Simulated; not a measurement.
Breaking the B1–F2 bond in BF (multiplicity 1 held). Energies count from the point at 1.265 Å.


Restricted levels (R-, RO-) in cc, def2 and unpolarised 6-31G sets keep to the state of the molecule at rest. Active spaces are followed from rest. Curves can end on different states.

Frozen-core correlation.

The values were computed with an electronic-structure code.

R-PBE/cc-pVTZ gives 184.35 kcal/mol for the energy at R = 5.060 Å.

Question: Where do these levels fall relative to PBE: R-r2SCAN/cc-pVTZ, R-wB97X-V/cc-pVTZ, R-MP2/cc-pVTZ, R-CCSD(T)/cc-pVTZ, SC-NEVPT2 on CASSCF(10,8)/cc-pVTZ, FIC-MRCISD+Q on CASSCF(10,8)/cc-pVTZ.

Answer: R-r2SCAN/cc-pVTZ 7.93; R-wB97X-V/cc-pVTZ 42.64; R-MP2/cc-pVTZ 42.78; R-CCSD(T)/cc-pVTZ -729.24; SC-NEVPT2 on CASSCF(10,8)/cc-pVTZ -8.15; FIC-MRCISD+Q on CASSCF(10,8)/cc-pVTZ -9.52 kcal/mol. 3 of 6 lie above PBE; the widest gap is to R-CCSD(T)/cc-pVTZ. That value is a failure of the method and not the bond's true energy: at this stretch restricted coupled cluster has broken down, and its curve has turned over and fallen far below the energy at 1.265 Å.

Doubts at one or more of the structures used: a restricted determinant that unrestricted orbitals would lower (R-PBE/cc-pVTZ, R-r2SCAN/cc-pVTZ, R-wB97X-V/cc-pVTZ, R-MP2/cc-pVTZ, R-CCSD(T)/cc-pVTZ); other coupled-cluster roots lie near (R-CCSD(T)/cc-pVTZ); T1 above 0.05 (R-CCSD(T)/cc-pVTZ).
